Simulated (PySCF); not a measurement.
# 2-fluorobutane: NMR shifts at several levels of theory

Aim: compute the NMR shifts of 2-fluorobutane (`CC[C@H](C)F`) at several levels, and see how far they spread and what each costs.

The runs use PySCF 2.14.0, with density-fitted response routines of our own; the level of theory stands in each step. All values are computed, except where a source is named. Atoms are numbered from 0 throughout.

## (1) The starting structure

14 atoms, charge 0, multiplicity 1; geometry from: GFN2-xTB. The atoms were then displaced at random by about 0.01 Å, so the start is not that level's minimum.

Bonds of the start (Å): C0–C1 1.55, C1–C2 1.54, C2–C3 1.48, C2–F4 1.39, C0–H5 1.10, C0–H6 1.06, C0–H7 1.09, C1–H8 1.10, C1–H9 1.10, C2–H10 1.08, C3–H11 1.08, C3–H12 1.14, C3–H13 1.10.

## (2) Geometry optimisation at PBE0-D3(BJ)/def2-SVP

Job settings and geometry (Å):

```
{"job": {"xc": "PBE0", "basis": "def2-SVP", "d3": "d3bj", "grid": 1, "shake": 0.01, "kind": "geom"}, "charge": 0, "multiplicity": 1}
C      1.930180    -0.275960    -0.253060
C      0.621080     0.318540     0.330670
C     -0.638530    -0.292800    -0.310700
C     -1.876480     0.327400     0.211610
F     -0.642230    -1.655140    -0.029250
H      1.979660    -0.012000    -1.319680
H      1.932160    -1.333220    -0.140180
H      2.793190     0.169570     0.243980
H      0.589850     1.408290     0.199370
H      0.595350     0.124780     1.416690
H     -0.575540    -0.227850    -1.388580
H     -1.952770     1.374730    -0.056830
H     -2.794060    -0.185010    -0.217460
H     -1.969000     0.243590     1.305670
```

The run is started by

```console
OMP_NUM_THREADS=1 python probes_run.py task.json out
```

This one command runs all jobs of the session in turn.

Output:

```text
step   0  E = -257.21472583  max force = 0.039486
step   1  E = -257.21835917  max force = 0.009395
step   2  E = -257.21923695  max force = 0.003239
step   3  E = -257.21931194  max force = 0.000754
step   4  E = -257.21933224  max force = 0.000544
step   5  E = -257.21935856  max force = 0.001475
step   6  E = -257.21937331  max force = 0.001198
step   7  E = -257.21937814  max force = 0.000346
optimisation converged
```

Run time: 32 s. Hardware: 1 thread of Arm Neoverse V1, shared host; peak memory 0.48 GiB.

Step by step:

```
step  energy from step 0 (eV)  largest force component (eV/Å)
   0                   0.0000                          2.0305
   1                  -0.0989                          0.4831
   2                  -0.1228                          0.1666
   3                  -0.1248                          0.0388
   4                  -0.1253                          0.0280
   5                  -0.1261                          0.0758
   6                  -0.1265                          0.0616
   7                  -0.1266                          0.0178
```

Close pairs (by a distance rule), those that changed most:

```
  bond  before (Å)  after (Å)  change (Å)
 C0–H6       1.063      1.100      +0.036
C3–H12       1.135      1.099      -0.036
 C0–C1       1.552      1.519      -0.033
 C2–C3       1.480      1.510      +0.030
C2–H10       1.082      1.107      +0.025
 C1–C2       1.540      1.517      -0.023
C3–H11       1.084      1.100      +0.016
 C0–H7       1.091      1.100      +0.009
```

The end geometry stands in the next job.

```
                         at the end point                value
  point group (found at 0.08 Å tolerance)                   C1
rotational constants (GHz, main isotopes)  8.283, 3.493, 2.707
                        dipole moment (D)                 1.70
```

## (3) Shielding tensors: PBE0/6-31G*

Job settings and geometry (Å):

```
{"job": {"kind": "nmr", "xc": "PBE0", "basis": "6-31G*", "pop": true}, "charge": 0, "multiplicity": 1}
C      1.927173    -0.016097     0.254930
C      0.480852     0.407830     0.445723
C     -0.481058    -0.324475    -0.469915
C     -1.931496     0.033084    -0.248556
F     -0.330647    -1.688615    -0.269033
H      2.273997     0.191863    -0.769934
H      2.037607    -1.095596     0.432359
H      2.596105     0.514726     0.948314
H      0.366408     1.490277     0.266141
H      0.165945     0.229407     1.488611
H     -0.201413    -0.130813    -1.523297
H     -2.108654     1.097244    -0.463797
H     -2.579111    -0.566896    -0.903632
H     -2.219538    -0.163027     0.795826
```

Method: GIAO PBE0/6-31G* NMR shielding, non-relativistic, gas phase.

Output:

```text
coarse grid: 11016 points
cycle   1  E = -257.3589455347  dE =  2.677e-01  |g| = 5.569e-01  |ddm| = 3.006e+00
cycle   2  E = -257.3332276372  dE =  2.572e-02  |g| = 7.032e-01  |ddm| = 1.050e+00
cycle   3  E = -257.4217827910  dE = -8.856e-02  |g| = 6.761e-02  |ddm| = 5.947e-01
cycle   4  E = -257.4226547651  dE = -8.720e-04  |g| = 2.207e-02  |ddm| = 6.850e-02
cycle   5  E = -257.4227660473  dE = -1.113e-04  |g| = 2.537e-03  |ddm| = 2.096e-02
cycle   6  E = -257.4227672777  dE = -1.230e-06  |g| = 8.935e-04  |ddm| = 2.804e-03
final grid: 104784 points
cycle   7  E = -257.3935075701  dE = -2.269e-05  |g| = 8.797e-03  |ddm| = 1.831e-02
cycle   8  E = -257.3934979327  dE =  9.637e-06  |g| = 1.143e-02  |ddm| = 1.686e-02
cycle   9  E = -257.3935258689  dE = -2.794e-05  |g| = 1.001e-03  |ddm| = 9.093e-03
cycle  10  E = -257.3935260565  dE = -1.876e-07  |g| = 1.375e-04  |ddm| = 8.956e-04
cycle  11  E = -257.3935260599  dE = -3.391e-09  |g| = 2.843e-05  |ddm| = 1.160e-04
cycle  12  E = -257.3935260601  dE = -1.602e-10  |g| = 1.391e-05  |ddm| = 3.855e-05
converged SCF energy = -257.3935260601

GIAO shielding tensors (ppm)
atom      isotropic    diamagn.    paramagn.     s11        s22        s33       span
  0 C      181.825     246.163     -64.338    170.716    181.466    193.291     22.575
  1 C      163.220     246.223     -83.003    152.888    156.900    179.873     26.985
  2 C      109.464     237.429    -127.965     78.161     97.364    152.866     74.705
  3 C      171.585     249.379     -77.794    156.640    164.955    193.159     36.519
  4 F      395.333     471.191     -75.858    381.307    392.598    412.096     30.789
  5 H       31.134      29.332       1.803     27.232     29.014     37.157      9.925
  6 H       30.467      29.138       1.328     25.848     29.923     35.630      9.782
  7 H       31.003      28.803       2.200     26.604     28.790     37.616     11.012
  8 H       30.679      30.621       0.058     25.780     31.033     35.225      9.446
  9 H       30.422      30.676      -0.253     26.130     30.772     34.363      8.233
 10 H       27.424      29.263      -1.839     25.752     26.288     30.232      4.481
 11 H       31.113      29.554       1.559     27.363     29.484     36.493      9.131
 12 H       30.447      28.822       1.625     26.721     28.305     36.313      9.592
 13 H       30.789      29.728       1.062     27.529     29.652     35.187      7.658
```

It took 6 s on 1 thread of Arm Neoverse V1, shared host; peak memory 0.52 GiB.

Shifts follow as δ = σ(reference) − σ, with reference shieldings (ppm) from runs at the same level and on the same kind of geometry: 1H TMS 31.96, 13C TMS 194.1, 19F CFCl3 198.9. The references are single molecules in the gas phase, so shifts against H2O, NH3, PH3, H3PO4 or CFCl3 are not on the usual liquid scales and can be off by tens of ppm. Atoms listed in one row are averaged.

```
        atoms                        environment  σ (ppm)  δ (ppm)
           C2                 sp3 CH bonded to F    109.5     84.7
           C1                            sp3 CH2    163.2     30.9
           C3                      methyl carbon    171.6     22.6
           C0                      methyl carbon    181.8     12.3
          H10  hydrogen on an sp3 CH bonded to F    27.42     4.54
           H9             hydrogen on an sp3 CH2    30.42     1.54
           H8             hydrogen on an sp3 CH2    30.68     1.28
H11, H12, H13        hydrogen on a methyl carbon    30.78     1.18
   H5, H6, H7        hydrogen on a methyl carbon    30.87     1.09
           F4          fluorine on an sp3 carbon    395.3   -196.4
```

The run also stored atomic charges by several schemes (e):

```
atoms  Mulliken    IAO  Hirshfeld  ESP fit
   C0     -0.53  -0.41      -0.10    -0.41
   C1     -0.36  -0.26      -0.06     0.04
   C2      0.24   0.19       0.07     0.40
   C3     -0.56  -0.43      -0.11    -0.59
   F4     -0.36  -0.33      -0.13    -0.26
```

Mayer bond orders: C0–C1 1.01, C1–C2 0.99, C2–C3 1.00, C2–F4 0.86.

## (4) NMR shieldings: PBE0/6-311+G(2d,p)

Same as in step 3 but for these lines:

```diff
@@ -1,2 +1,2 @@
-{"job": {"kind": "nmr", "xc": "PBE0", "basis": "6-31G*", "pop": true}, "charge": 0, "multiplicity": 1}
+{"job": {"kind": "nmr", "xc": "PBE0", "basis": "6-311+G(2d,p)", "pop": true}, "charge": 0, "multiplicity": 1}
 C      1.927173    -0.016097     0.254930
```

With the program's defaults for keys left out, this is: GIAO PBE0/6-311+G(2d,p) NMR shielding, non-relativistic, gas phase.

Output:

```text
coarse grid: 11016 points
cycle   1  E = -257.4215297143  dE =  2.672e-01  |g| = 5.430e-01  |ddm| = 2.797e+00
cycle   2  E = -257.3875393491  dE =  3.399e-02  |g| = 7.380e-01  |ddm| = 1.036e+00
cycle   3  E = -257.4792682081  dE = -9.173e-02  |g| = 8.022e-02  |ddm| = 6.530e-01
cycle   4  E = -257.4802958847  dE = -1.028e-03  |g| = 3.043e-02  |ddm| = 8.870e-02
cycle   5  E = -257.4804843910  dE = -1.885e-04  |g| = 3.859e-03  |ddm| = 2.755e-02
cycle   6  E = -257.4804869348  dE = -2.544e-06  |g| = 1.223e-03  |ddm| = 8.864e-03
final grid: 104784 points
cycle   7  E = -257.4807136254  dE = -6.400e-05  |g| = 7.774e-03  |ddm| = 8.440e-02
cycle   8  E = -257.4807071620  dE =  6.463e-06  |g| = 9.581e-03  |ddm| = 1.772e-02
cycle   9  E = -257.4807282821  dE = -2.112e-05  |g| = 1.070e-03  |ddm| = 1.099e-02
cycle  10  E = -257.4807284342  dE = -1.521e-07  |g| = 3.385e-04  |ddm| = 9.444e-04
cycle  11  E = -257.4807284520  dE = -1.777e-08  |g| = 4.368e-05  |ddm| = 2.761e-04
cycle  12  E = -257.4807284523  dE = -3.311e-10  |g| = 2.024e-05  |ddm| = 9.282e-05
converged SCF energy = -257.4807284523

GIAO shielding tensors (ppm)
atom      isotropic    diamagn.    paramagn.     s11        s22        s33       span
  0 C      175.333     244.352     -69.019    162.878    174.817    188.305     25.427
  1 C      153.082     239.438     -86.356    141.815    145.725    171.707     29.892
  2 C       96.275     238.762    -142.487     62.938     83.414    142.474     79.536
  3 C      164.089     246.763     -82.674    147.921    156.366    187.980     40.059
  4 F      377.898     466.576     -88.678    364.192    378.185    391.316     27.124
  5 H       30.794      30.110       0.683     26.899     28.517     36.965     10.066
  6 H       30.114      29.752       0.361     25.621     29.544     35.177      9.556
  7 H       30.558      28.985       1.573     26.224     28.067     37.384     11.161
  8 H       30.173      29.402       0.771     25.277     30.306     34.935      9.657
  9 H       30.088      29.259       0.828     25.833     30.404     34.027      8.194
 10 H       27.144      29.187      -2.043     25.512     25.990     29.930      4.418
 11 H       30.571      30.699      -0.129     26.774     28.638     36.300      9.526
 12 H       30.008      29.189       0.819     26.339     27.732     35.955      9.616
 13 H       30.415      30.495      -0.080     27.167     29.231     34.848      7.682
```

Wall time 16 s (1 thread of Arm Neoverse V1, shared host); peak memory 0.9 GiB.

This run: δ C2 90.2, C1 33.4, C3 22.3, C0 11.1, H10 4.37, H9 1.42 ppm.

## (5) NMR shieldings: PBE0/def2-SVP

Same as in step 4 but for these lines:

```diff
@@ -1,2 +1,2 @@
-{"job": {"kind": "nmr", "xc": "PBE0", "basis": "6-311+G(2d,p)", "pop": true}, "charge": 0, "multiplicity": 1}
+{"job": {"kind": "nmr", "xc": "PBE0", "basis": "def2-SVP", "pop": true}, "charge": 0, "multiplicity": 1}
 C      1.927173    -0.016097     0.254930
```

With the program's defaults for keys left out, this is: GIAO PBE0/def2-SVP NMR shielding, non-relativistic, gas phase.

Output:

```text
coarse grid: 11016 points
cycle   1  E = -257.1175725872  dE =  2.361e-01  |g| = 5.263e-01  |ddm| = 3.440e+00
cycle   2  E = -257.0922059737  dE =  2.537e-02  |g| = 6.742e-01  |ddm| = 1.123e+00
cycle   3  E = -257.1735458515  dE = -8.134e-02  |g| = 6.280e-02  |ddm| = 6.388e-01
cycle   4  E = -257.1742484939  dE = -7.026e-04  |g| = 2.469e-02  |ddm| = 7.079e-02
cycle   5  E = -257.1743899280  dE = -1.414e-04  |g| = 2.791e-03  |ddm| = 2.543e-02
cycle   6  E = -257.1743913938  dE = -1.466e-06  |g| = 8.828e-04  |ddm| = 3.117e-03
final grid: 104784 points
cycle   7  E = -257.2116615877  dE = -2.727e-05  |g| = 8.088e-03  |ddm| = 2.363e-02
cycle   8  E = -257.2116535253  dE =  8.062e-06  |g| = 1.033e-02  |ddm| = 1.652e-02
cycle   9  E = -257.2116774369  dE = -2.391e-05  |g| = 9.264e-04  |ddm| = 9.187e-03
cycle  10  E = -257.2116775916  dE = -1.547e-07  |g| = 1.458e-04  |ddm| = 9.588e-04
cycle  11  E = -257.2116775955  dE = -3.880e-09  |g| = 2.676e-05  |ddm| = 1.315e-04
cycle  12  E = -257.2116775956  dE = -1.396e-10  |g| = 1.356e-05  |ddm| = 4.083e-05
converged SCF energy = -257.2116775956

GIAO shielding tensors (ppm)
atom      isotropic    diamagn.    paramagn.     s11        s22        s33       span
  0 C      182.122     243.509     -61.386    170.743    182.291    193.333     22.590
  1 C      162.430     248.470     -86.040    151.533    155.779    179.979     28.445
  2 C      107.272     243.736    -136.463     73.906     95.267    152.644     78.737
  3 C      171.642     246.233     -74.591    156.977    164.861    193.088     36.112
  4 F      399.096     471.610     -72.515    387.132    392.942    417.213     30.080
  5 H       30.677      29.567       1.110     26.674     28.401     36.957     10.283
  6 H       30.010      29.590       0.420     25.314     29.393     35.324     10.010
  7 H       30.493      28.094       2.399     26.049     27.971     37.459     11.410
  8 H       30.257      32.070      -1.813     25.324     30.230     35.218      9.894
  9 H       30.076      32.128      -2.051     25.778     30.190     34.262      8.484
 10 H       27.186      31.541      -4.355     25.458     25.979     30.121      4.663
 11 H       30.524      29.755       0.769     26.634     28.647     36.292      9.658
 12 H       29.917      28.157       1.759     26.162     27.515     36.073      9.911
 13 H       30.277      29.980       0.297     26.928     28.968     34.935      8.007
```

It took 7.5 s on 1 thread of Arm Neoverse V1, shared host; peak memory 0.62 GiB.

Key values: δ C2 86.4, C1 31.3, C3 22.1, C0 11.6, H10 4.16, H9 1.27 ppm.

## (6) NMR shieldings: PBE0/def2-TZVP

Same as in step 5 but for these lines:

```diff
@@ -1,2 +1,2 @@
-{"job": {"kind": "nmr", "xc": "PBE0", "basis": "def2-SVP", "pop": true}, "charge": 0, "multiplicity": 1}
+{"job": {"kind": "nmr", "xc": "PBE0", "basis": "def2-TZVP", "pop": true}, "charge": 0, "multiplicity": 1}
 C      1.927173    -0.016097     0.254930
```

Level: GIAO PBE0/def2-TZVP NMR shielding, non-relativistic, gas phase.

Output:

```text
coarse grid: 11016 points
cycle   1  E = -257.4480810004  dE =  2.613e-01  |g| = 5.509e-01  |ddm| = 2.430e+00
cycle   2  E = -257.4148969594  dE =  3.318e-02  |g| = 7.413e-01  |ddm| = 9.733e-01
cycle   3  E = -257.5069426633  dE = -9.205e-02  |g| = 7.843e-02  |ddm| = 5.983e-01
cycle   4  E = -257.5079059794  dE = -9.633e-04  |g| = 3.163e-02  |ddm| = 6.049e-02
cycle   5  E = -257.5081098996  dE = -2.039e-04  |g| = 3.792e-03  |ddm| = 2.234e-02
cycle   6  E = -257.5081123907  dE = -2.491e-06  |g| = 1.215e-03  |ddm| = 3.908e-03
final grid: 104784 points
cycle   7  E = -257.5019233295  dE = -7.433e-05  |g| = 8.027e-03  |ddm| = 5.437e-02
cycle   8  E = -257.5019162996  dE =  7.030e-06  |g| = 9.885e-03  |ddm| = 1.182e-02
cycle   9  E = -257.5019383533  dE = -2.205e-05  |g| = 1.109e-03  |ddm| = 6.523e-03
cycle  10  E = -257.5019385149  dE = -1.617e-07  |g| = 3.451e-04  |ddm| = 9.346e-04
cycle  11  E = -257.5019385341  dE = -1.914e-08  |g| = 4.493e-05  |ddm| = 2.584e-04
cycle  12  E = -257.5019385344  dE = -3.536e-10  |g| = 2.019e-05  |ddm| = 5.036e-05
converged SCF energy = -257.5019385344

GIAO shielding tensors (ppm)
atom      isotropic    diamagn.    paramagn.     s11        s22        s33       span
  0 C      174.749     243.159     -68.410    162.111    174.264    187.872     25.762
  1 C      152.534     246.297     -93.763    141.341    145.130    171.132     29.790
  2 C       94.229     239.230    -145.001     60.706     80.959    141.023     80.318
  3 C      163.621     245.442     -81.821    147.800    155.466    187.598     39.797
  4 F      378.674     468.451     -89.777    361.789    379.837    394.396     32.608
  5 H       30.761      29.239       1.523     26.883     28.499     36.902     10.018
  6 H       30.084      29.048       1.036     25.597     29.508     35.148      9.552
  7 H       30.533      28.645       1.888     26.204     28.082     37.312     11.109
  8 H       30.118      31.513      -1.395     25.220     30.301     34.834      9.614
  9 H       30.053      31.516      -1.464     25.771     30.402     33.985      8.214
 10 H       27.129      30.945      -3.816     25.534     26.008     29.845      4.311
 11 H       30.530      29.521       1.010     26.754     28.630     36.207      9.452
 12 H       29.994      28.921       1.074     26.348     27.735     35.901      9.553
 13 H       30.387      29.541       0.846     27.140     29.234     34.788      7.647
```

It took 19 s on 1 thread of Arm Neoverse V1, shared host; peak memory 1.1 GiB.

Key values: δ C2 92.4, C1 34.1, C3 23.0, C0 11.9, H10 4.35, H9 1.43 ppm.

## (7) Shielding tensors: PBE0/cc-pVDZ

Same as in step 6 but for these lines:

```diff
@@ -1,2 +1,2 @@
-{"job": {"kind": "nmr", "xc": "PBE0", "basis": "def2-TZVP", "pop": true}, "charge": 0, "multiplicity": 1}
+{"job": {"kind": "nmr", "xc": "PBE0", "basis": "cc-pVDZ", "pop": true}, "charge": 0, "multiplicity": 1}
 C      1.927173    -0.016097     0.254930
```

Method: GIAO PBE0/cc-pVDZ NMR shielding, non-relativistic, gas phase.

Output:

```text
coarse grid: 11016 points
cycle   1  E = -257.3452548826  dE =  3.032e-01  |g| = 5.373e-01  |ddm| = 6.254e+00
cycle   2  E = -257.3187850752  dE =  2.647e-02  |g| = 6.878e-01  |ddm| = 1.754e+00
cycle   3  E = -257.4034512274  dE = -8.467e-02  |g| = 6.641e-02  |ddm| = 9.152e-01
cycle   4  E = -257.4042522365  dE = -8.010e-04  |g| = 2.452e-02  |ddm| = 1.295e-01
cycle   5  E = -257.4043907162  dE = -1.385e-04  |g| = 2.852e-03  |ddm| = 4.140e-02
cycle   6  E = -257.4043922227  dE = -1.507e-06  |g| = 1.004e-03  |ddm| = 4.889e-03
final grid: 104784 points
cycle   7  E = -257.4114349908  dE = -2.450e-05  |g| = 8.760e-03  |ddm| = 5.125e-02
cycle   8  E = -257.4114251880  dE =  9.803e-06  |g| = 1.126e-02  |ddm| = 3.130e-02
cycle   9  E = -257.4114536790  dE = -2.849e-05  |g| = 1.038e-03  |ddm| = 1.673e-02
cycle  10  E = -257.4114538718  dE = -1.928e-07  |g| = 1.675e-04  |ddm| = 1.610e-03
cycle  11  E = -257.4114538768  dE = -4.987e-09  |g| = 2.920e-05  |ddm| = 2.336e-04
cycle  12  E = -257.4114538769  dE = -1.634e-10  |g| = 1.524e-05  |ddm| = 6.983e-05
converged SCF energy = -257.4114538769

GIAO shielding tensors (ppm)
atom      isotropic    diamagn.    paramagn.     s11        s22        s33       span
  0 C      183.940     244.373     -60.433    172.113    183.634    196.072     23.960
  1 C      162.745     247.461     -84.716    151.034    156.100    181.103     30.069
  2 C      108.540     243.041    -134.501     75.890     97.221    152.509     76.618
  3 C      173.313     246.756     -73.442    157.986    165.915    196.039     38.053
  4 F      392.085     472.170     -80.085    375.822    390.398    410.035     34.214
  5 H       30.572      29.652       0.921     26.676     28.302     36.739     10.063
  6 H       29.930      29.685       0.245     25.329     29.318     35.144      9.816
  7 H       30.382      28.144       2.238     26.073     27.931     37.143     11.070
  8 H       30.119      31.886      -1.767     25.276     30.214     34.867      9.591
  9 H       29.943      31.925      -1.982     25.756     30.131     33.942      8.185
 10 H       27.080      31.518      -4.439     25.386     25.870     29.982      4.596
 11 H       30.435      29.788       0.646     26.628     28.604     36.072      9.444
 12 H       29.860      28.164       1.696     26.267     27.473     35.839      9.572
 13 H       30.206      30.007       0.200     26.968     28.921     34.730      7.762
```

Run time: 8 s. Hardware: 1 thread of Arm Neoverse V1, shared host; peak memory 0.65 GiB.

Key values: δ C2 88.2, C1 34.0, C3 23.4, C0 12.8, H10 4.21, H9 1.35 ppm.

(Part 1 of 2 ends here.)
